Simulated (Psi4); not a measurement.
# CH3BCl (SMILES C[B]Cl) at UM06-L/aug-cc-pVDZ, part 2 of 2

Psi4 1.11. The steps go on from the part before.

## (3) The singlet cation at the same level

The input, ch3bcl.in:

```
memory 2200 mb

molecule system {
  1 1
  C     -0.289900     0.325200    -0.312400
  B      0.195300    -1.059500     0.167700
  Cl     1.467800    -1.355700     1.297800
  H     -1.073500     0.641700     0.390700
  H      0.494200     1.088800    -0.289700
  H     -0.752000     0.295400    -1.300400
  symmetry c1
  no_reorient
  no_com
}

set basis aug-cc-pVDZ
set puream true
set e_convergence 1e-09
set d_convergence 1e-08
set scf_type pk
set dft_radial_points 99
set dft_spherical_points 590

E, wfn = gradient('m06-l', return_wfn=True)
oeprop(wfn, 'WIBERG_LOWDIN_INDICES', 'LOWDIN_CHARGES', 'QUADRUPOLE')
```

Command:

```bash
$ psi4 -i ch3bcl.in -o ch3bcl.out -n 1
```

ch3bcl.out:

```text
Psi4 1.11 release

gradient() will perform analytic gradient computation.

   => Loading Basis Set <=

    Name: AUG-CC-PVDZ
    Role: ORBITAL
    Keyword: BASIS

         ---------------------------------------------------------
                                   SCF
                              RKS Reference
                        1 Threads,   2098 MiB Core
         ---------------------------------------------------------

  ==> Geometry <==

    Molecular point group: c1
    Full point group: C1

    Geometry (in Angstrom), charge = 1, multiplicity = 1:

       Center              X                  Y                   Z               Mass
    ------------   -----------------  -----------------  -----------------  -----------------
         C           -0.289900000000     0.325200000000    -0.312400000000    12.000000000000
         B            0.195300000000    -1.059500000000     0.167700000000    11.009305360000
         CL           1.467800000000    -1.355700000000     1.297800000000    34.968852682000
         H           -1.073500000000     0.641700000000     0.390700000000     1.007825032230
         H            0.494200000000     1.088800000000    -0.289700000000     1.007825032230
         H           -0.752000000000     0.295400000000    -1.300400000000     1.007825032230

  Running in c1 symmetry.

  Rotational constants: A =      1.97869  B =      0.07888  C =      0.07694 [cm^-1]
  Rotational constants: A =  59319.49437  B =   2364.85630  C =   2306.64524 [MHz]
  Nuclear repulsion =   76.029351716677780

  Charge       = 1
  Multiplicity = 1
  Electrons    = 30
  Nalpha       = 15
  Nbeta        = 15

  ==> Algorithm <==

  SCF Algorithm Type is PK.
  DIIS enabled.
  MOM disabled.
  Fractional occupation disabled.
  Guess Type is SAD.
  Energy threshold   = 1.00e-09
  Density threshold  = 1.00e-08
  Integral threshold = 1.00e-12

  ==> Primary Basis <==

  Basis Set: AUG-CC-PVDZ
    Blend: AUG-CC-PVDZ
    Number of shells: 44
    Number of basis functions: 100
    Number of Cartesian functions: 106
    Spherical Harmonics?: true
    Max angular momentum: 2

  ==> DFT Potential <==

   => LibXC <=

    Version 7.1.2

   => Composite Functional: M06-L <=

    M06-L Meta-GGA XC Functional

    Deriv               =              1
    GGA                 =           TRUE
    Meta                =           TRUE

    Exchange Hybrid     =          FALSE
    MP2 Hybrid          =          FALSE

   => Exchange Functionals <=

    1.0000   XC_MGGA_X_M06_L

   => Correlation Functionals <=

    1.0000   XC_MGGA_C_M06_L

   => LibXC Density Thresholds  <==

    XC_MGGA_C_M06_L:  1.00E-12
    XC_MGGA_X_M06_L:  1.00E-15

   => Molecular Quadrature <=

    Radial Scheme          =       TREUTLER
    Pruning Scheme         =           NONE
    Nuclear Scheme         =       TREUTLER

    Blocking Scheme        =         OCTREE
    BS radius alpha        =              1
    Pruning alpha          =              1
    Radial Points          =             99
    Spherical Points       =            590
    Total Points           =         337716
    Total Blocks           =           2518
    Max Points             =            256
    Max Functions          =            100
    Weights Tolerance      =       1.00E-15

  ==> Integral Setup <==

  Using in-core PK algorithm.
   Calculation information:
      Number of atoms:                   6
      Number of AO shells:              44
      Number of primitives:            124
      Number of atomic orbitals:       106
      Number of basis functions:       100

      Integral cutoff                 1.00e-12
      Number of threads:                 1

  Performing in-core PK
  Using 25507550 doubles for integral storage.
  We computed 489875 shell quartets total.
  Whereas there are 490545 unique shell quartets.

  ==> DiskJK: Disk-Based J/K Matrices <==

    J tasked:                  Yes
    K tasked:                   No
    wK tasked:                  No
    Memory [MiB]:              762
    Schwarz Cutoff:          1E-12

  Cached 33.4% of DFT collocation blocks in 0.768 [GiB].

  Minimum eigenvalue in the overlap matrix is 4.2668851609E-04.
  Reciprocal condition number of the overlap matrix is 4.5036649624E-05.
    Using symmetric orthogonalization.

  ==> Pre-Iterations <==

  SCF Guess: Superposition of Atomic Densities via on-the-fly atomic UHF (no occupation information).

   -------------------------
    Irrep   Nso     Nmo
   -------------------------
     A        100     100
   -------------------------
    Total     100     100
   -------------------------

  ==> Iterations <==

                        Total Energy        Delta E     RMS |[F,P]|

   @RKS iter SAD:  -524.43800306940409   -5.24438e+02   0.00000e+00
   @RKS iter   1:  -524.33841328532947    9.95898e-02   7.43399e-03 DIIS/ADIIS
   @RKS iter   2:  -523.74862540176400    5.89788e-01   1.09286e-02 DIIS/ADIIS
   @RKS iter   3:  -524.62290905714428   -8.74284e-01   1.40921e-03 DIIS/ADIIS
   @RKS iter   4:  -524.63705885634954   -1.41498e-02   5.75023e-04 DIIS/ADIIS
   @RKS iter   5:  -524.63924146087220   -2.18260e-03   1.20349e-04 DIIS/ADIIS
   @RKS iter   6:  -524.63923302061346    8.44026e-06   1.20590e-04 DIIS/ADIIS
   @RKS iter   7:  -524.63932911745042   -9.60968e-05   1.51099e-05 DIIS
   @RKS iter   8:  -524.63933068501296   -1.56756e-06   3.35953e-06 DIIS
   @RKS iter   9:  -524.63933075771536   -7.27024e-08   5.99879e-07 DIIS
   @RKS iter  10:  -524.63933075982288   -2.10753e-09   1.98837e-07 DIIS
   @RKS iter  11:  -524.63933076007993   -2.57046e-10   3.23638e-08 DIIS
   @RKS iter  12:  -524.63933076008766   -7.73070e-12   7.30279e-09 DIIS
  Energy and wave function converged.

  ==> Post-Iterations <==

   Electrons on quadrature grid:
      Ntotal   =   29.9999997310 ; deviation = -2.690e-07

    Orbital Energies [Eh]
    ---------------------

    Doubly Occupied:

       1A   -101.482454     2A    -10.299315     3A     -9.701294
       4A     -7.407653     5A     -7.399783     6A     -7.399480
       7A     -7.052716     8A     -1.081778     9A     -0.924971
      10A     -0.712541    11A     -0.628043    12A     -0.618334
      13A     -0.616299    14A     -0.574470    15A     -0.561591

    Virtual:

      16A     -0.396434    17A     -0.328203    18A     -0.162992
      19A     -0.153019    20A     -0.118392    21A     -0.116120
      22A     -0.114994    23A     -0.087126    24A     -0.075712
      25A     -0.070691    26A     -0.061372    27A     -0.056885
      28A     -0.043064    29A     -0.034057    30A     -0.029382
      31A     -0.011880    32A     -0.005753    33A     -0.000410
      34A      0.002369    35A      0.008336    36A      0.014202
      37A      0.042716    38A      0.048843    39A      0.079002
      40A      0.104315    41A      0.119593    42A      0.131515
      43A      0.140649    44A      0.152740    45A      0.161242
      46A      0.174596    47A      0.193345    48A      0.202793
      49A      0.216995    50A      0.235036    51A      0.241473
      52A      0.250247    53A      0.270665    54A      0.281831
      55A      0.290294    56A      0.300522    57A      0.321031
      58A      0.349145    59A      0.388595    60A      0.410567
      61A      0.423119    62A      0.456478    63A      0.480280
      64A      0.489189    65A      0.593696    66A      0.606370
      67A      0.633213    68A      0.638060    69A      0.675977
      70A      0.719181    71A      0.731915    72A      0.748876
      73A      0.789768    74A      0.821257    75A      0.831505
      76A      0.878958    77A      0.943587    78A      0.963340
      79A      1.009088    80A      1.016784    81A      1.079077
      82A      1.102576    83A      1.206724    84A      1.235599
      85A      1.316507    86A      1.366379    87A      1.389286
      88A      1.433015    89A      1.568293    90A      1.642900
      91A      1.663985    92A      1.691840    93A      1.698333
      94A      1.745970    95A      1.958635    96A      2.121323
      97A      2.146282    98A      2.324210    99A      2.390299
     100A      2.399623

    Final Occupation by Irrep:
              A
    DOCC [    15 ]
    NA   [    15 ]
    NB   [    15 ]

  @RKS Final Energy:  -524.63933076008766

   => Energetics <=

    Nuclear Repulsion Energy =             76.0293517166777804
    One-Electron Energy =                -863.9435598814184232
    Two-Electron Energy =                 301.7892557680146410
    DFT Exchange-Correlation Energy =     -38.5143783633616437
    Empirical Dispersion Energy =           0.0000000000000000
    VV10 Nonlocal Energy =                  0.0000000000000000
    Total Energy =                       -524.6393307600876597

Computation Completed

Properties will be evaluated at   0.000000,   0.000000,   0.000000 [a0]

Properties computed using the SCF density matrix

 Multipole Moments:

 ------------------------------------------------------------------------------------
     Multipole            Electronic (a.u.)      Nuclear  (a.u.)        Total (a.u.)
 ------------------------------------------------------------------------------------

 L = 1.  Multiply by 2.5417464519 to convert [e a0] to [Debye]
 Dipole X            :        -42.6965747           43.1961157            0.4995409
 Dipole Y            :         44.7107307          -46.0475234           -1.3367928
 Dipole Z            :        -36.9954550           37.4681668            0.4727119
 Magnitude           :                                                    1.5033338

 ------------------------------------------------------------------------------------

	total time  =         53 seconds =       0.88 minutes

         ------------------------------------------------------------
                                   SCF GRAD
         ------------------------------------------------------------

  ==> Geometry <==

    Molecular point group: c1
    Full point group: C1

    Geometry (in Angstrom), charge = 1, multiplicity = 1:

       Center              X                  Y                   Z               Mass
    ------------   -----------------  -----------------  -----------------  -----------------
         C           -0.289900000000     0.325200000000    -0.312400000000    12.000000000000
         B            0.195300000000    -1.059500000000     0.167700000000    11.009305360000
         CL           1.467800000000    -1.355700000000     1.297800000000    34.968852682000
         H           -1.073500000000     0.641700000000     0.390700000000     1.007825032230
         H            0.494200000000     1.088800000000    -0.289700000000     1.007825032230
         H           -0.752000000000     0.295400000000    -1.300400000000     1.007825032230

  Nuclear repulsion =   76.029351716677780

  ==> Basis Set <==

  Basis Set: AUG-CC-PVDZ
    Blend: AUG-CC-PVDZ
    Number of shells: 44
    Number of basis functions: 100
    Number of Cartesian functions: 106
    Spherical Harmonics?: true
    Max angular momentum: 2

  ==> DirectJKGrad: Integral-Direct SCF Gradients <==

    Gradient:                    1
    J tasked:                  Yes
    K tasked:                   No
    wK tasked:                  No
    Integrals threads:           1
    Schwarz Cutoff:          1E-12

  ==> DFT Potential <==

   => LibXC <=

    Version 7.1.2

   => Composite Functional: M06-L <=

    M06-L Meta-GGA XC Functional

    Deriv               =              1
    GGA                 =           TRUE
    Meta                =           TRUE

    Exchange Hybrid     =          FALSE
    MP2 Hybrid          =          FALSE

   => Exchange Functionals <=

    1.0000   XC_MGGA_X_M06_L

   => Correlation Functionals <=

    1.0000   XC_MGGA_C_M06_L

   => LibXC Density Thresholds  <==

    XC_MGGA_C_M06_L:  1.00E-12
    XC_MGGA_X_M06_L:  1.00E-15

   => Molecular Quadrature <=

    Radial Scheme          =       TREUTLER
    Pruning Scheme         =           NONE
    Nuclear Scheme         =       TREUTLER

    Blocking Scheme        =         OCTREE
    BS radius alpha        =              1
    Pruning alpha          =              1
    Radial Points          =             99
    Spherical Points       =            590
    Total Points           =         337716
    Total Blocks           =           2518
    Max Points             =            256
    Max Functions          =            100
    Weights Tolerance      =       1.00E-15

  -Total Gradient:
     Atom            X                  Y                   Z
    ------   -----------------  -----------------  -----------------
       1        0.025435810041     0.034764671283     0.014081558287
       2       -0.062722858505    -0.057797391174    -0.047704274986
       3        0.039515269105     0.019627859875     0.032457059081
       4        0.004004307519     0.000938178378    -0.002097086658
       5       -0.010000934790     0.007443882220    -0.001320091108
       6        0.003692491995    -0.004963468876     0.004500280487

	total time  =         17 seconds =       0.28 minutes

Properties will be evaluated at   0.000000,   0.000000,   0.000000 [a0]
OEProp: No title given, name of density matrix used for the following properties is 'SCF density'

 Multipole Moments:

 ------------------------------------------------------------------------------------
     Multipole            Electronic (a.u.)      Nuclear  (a.u.)        Total (a.u.)
 ------------------------------------------------------------------------------------

 L = 1.  Multiply by 2.5417464519 to convert [e a0] to [Debye]
 Dipole X            :        -42.6965747           43.1961157            0.4995409
 Dipole Y            :         44.7107307          -46.0475234           -1.3367928
 Dipole Z            :        -36.9954550           37.4681668            0.4727119
 Magnitude           :                                                    1.5033338

 L = 2.  Multiply by 1.3450342976 to convert [e a0^2] to [Debye ang]
 Quadrupole XX       :       -153.2832466          140.2804566          -13.0027900
 Quadrupole XY       :        125.9271801         -127.8491748           -1.9219947
 Quadrupole XZ       :       -117.1789027          119.6519071            2.4730044
 Quadrupole YY       :       -150.9272744          139.9016046          -11.0256698
 Quadrupole YZ       :        111.9378351         -113.7636400           -1.8258049
 Quadrupole ZZ       :       -125.4604388          111.7265984          -13.7338404
 Traceless XX        :        -10.0595933            9.6442367           -0.4153566
 Traceless YY        :         -7.7036211            9.2653847            1.5617636
 Traceless ZZ        :         17.7632145          -18.9096214           -1.1464070

 ------------------------------------------------------------------------------------
  Lowdin Charges: (a.u.)
   Center  Symbol    Alpha    Beta     Spin     Total
       1     C     2.93179  2.93179  0.00000  0.13642
       2     B     2.43633  2.43633  0.00000  0.12734
       3    CL     8.14128  8.14128  0.00000  0.71744
       4     H     0.49526  0.49526  0.00000  0.00948
       5     H     0.49232  0.49232  0.00000  0.01535
       6     H     0.50302  0.50302  0.00000 -0.00603

  Total alpha = 15.00000, Total beta = 15.00000, Total charge =  1.00000

  Wiberg Bond Indices using Orthogonal Lowdin Orbitals:

  Irrep: 1 Size: 6 x 6

                 1                   2                   3                   4                   5

    1     0.00000000000000     1.30839909460819     0.34279801168646     0.87981866870380     0.87510836618449
    2     1.30839909460819     0.00000000000000     2.40637582533254     0.24268584633641     0.22632415925177
    3     0.34279801168646     2.40637582533254     0.00000000000000     0.02957270558518     0.03785594911466
    4     0.87981866870380     0.24268584633641     0.02957270558518     0.00000000000000     0.14750837743174
    5     0.87510836618449     0.22632415925177     0.03785594911466     0.14750837743174     0.00000000000000
    6     0.90943178780278     0.21483027697729     0.02737288209543     0.15240673939610     0.14797962896069

                 6

    1     0.90943178780278
    2     0.21483027697729
    3     0.02737288209543
    4     0.15240673939610
    5     0.14797962896069
    6     0.00000000000000

  Atomic Valences:

 #  #
 Irrep: 1
      1:    4.315555928985714
      2:    4.398615202506198
      3:    2.843975373814267
      4:    1.451992337453222
      5:    1.434776480943351
      6:    1.452021315232285

    Psi4 run time: 0:01:10.37
```

It took 72 s on 1 thread of AMD EPYC 7R43 (Zen 3), shared host; peak memory 1.3 GiB.

## (4) What came out

What follows sums up all 2 parts.

At UM06-L/aug-cc-pVDZ:

| quantity | value |
| --- | --- |
| doublet CH3BCl: total energy | -524.93122 Eh |
| doublet CH3BCl: dipole moment | 1.43 D |
| doublet CH3BCl: HOMO energy (highest over α and β) | -4.60 eV |
| doublet CH3BCl: LUMO energy (lowest over α and β) | -2.05 eV |
| doublet CH3BCl: ⟨S²⟩ | 0.755 |
| doublet CH3BCl: largest force on an atom | 0.605 eV/Å |
| singlet cation: total energy | -524.63933 Eh |
| singlet cation: HOMO energy | -15.28 eV |
| singlet cation: LUMO energy | -10.79 eV |
| singlet cation: HOMO–LUMO gap | 4.49 eV |
| singlet cation: largest force on an atom | 5.025 eV/Å |
| vertical ionisation energy (to the singlet cation) | 7.943 eV |

What this shows: Removing an electron at fixed nuclei costs 7.94 eV (183 kcal/mol). The largest force (doublet CH3BCl) is 0.61 eV/Å: the shape isn't a stationary point for this species at this level. 
